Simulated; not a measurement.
I need a single point in a Gaussian basis of C₃H₆O₃, SMILES COCOC=O. Use the program through its Python package. Settings: MP2, 6-31G* basis, multiplicity 1.

```xyz
12

C    -0.3789   -1.7748    0.8316
O    -0.1282   -0.4669    1.3876
C     0.3950    0.4364    0.4123
O    -0.4881    0.8497   -0.5205
C    -0.0841    1.6884   -1.4664
O     1.0597    2.1188   -1.5467
H     0.5030   -2.1944    0.4196
H    -1.1463   -1.6165    0.0296
H    -0.8224   -2.3564    1.6507
H     0.7809    1.3141    1.0032
H     1.2712   -0.0386   -0.0540
H    -0.8848    1.9850   -2.1132
```

Script `energy.py`:
```python
import dft as az

geometry = (
    az.Crystal.molecule()
    .atom("C", (-0.3789, -1.7748, 0.8316))
    .atom("O", (-0.1282, -0.4669, 1.3876))
    .atom("C", (0.395, 0.4364, 0.4123))
    .atom("O", (-0.4881, 0.8497, -0.5205))
    .atom("C", (-0.0841, 1.6884, -1.4664))
    .atom("O", (1.0597, 2.1188, -1.5467))
    .atom("H", (0.503, -2.1944, 0.4196))
    .atom("H", (-1.1463, -1.6165, 0.0296))
    .atom("H", (-0.8224, -2.3564, 1.6507))
    .atom("H", (0.7809, 1.3141, 1.0032))
    .atom("H", (1.2712, -0.0386, -0.054))
    .atom("H", (-0.8848, 1.985, -2.1132))
)

setup = geometry.calculation().basis(gaussian="6-31G*").correlation("mp2", electrons="all")
out = setup.run(threads=1, backend="cpu")
summary = out.report

print("reference energy %16.6f eV" % summary["reference_energy_ev"])
print("total energy     %16.6f eV" % summary["free_energy_ev"])
print("occupied (up, down):", summary["n_occupied"], " virtual:", summary["n_virtual"], " frozen:", summary["n_frozen"])

parts = summary["correlation"]
for name in ("random_phase", "coupled_cluster", "perturbative"):
    if name in parts:
        print(f"{name:16s} {parts[name]['energy']['hartree']:12.7f} Ha")
if "second_order" in parts:
    pair = parts["second_order"]
    print(f"MP2 same spin {pair['same_spin']['hartree']:.7f} Ha, opposite spin {pair['opposite_spin']['hartree']:.7f} Ha")
```

```console
$ python energy.py
reference energy     -9296.894605 eV
total energy         -9322.403954 eV
occupied (up, down): [24, 24]  virtual: [78, 78]  frozen: 0
MP2 same spin -0.2460901 Ha, opposite spin -0.6913612 Ha
```

Caveats:
- These settings explore the input space; basis and method may be short of convergence.
- The geometry is a force-field or estimated start, not a minimum of this method, and the basis set is short of its limit.
- It ran for 5.5 s on 1 thread of AMD EPYC 7R43 64-Core Processor (Zen 3) (shared host), peak memory 0.23 GiB.

(Lines on the test bed's own set-up are left out of the output.)
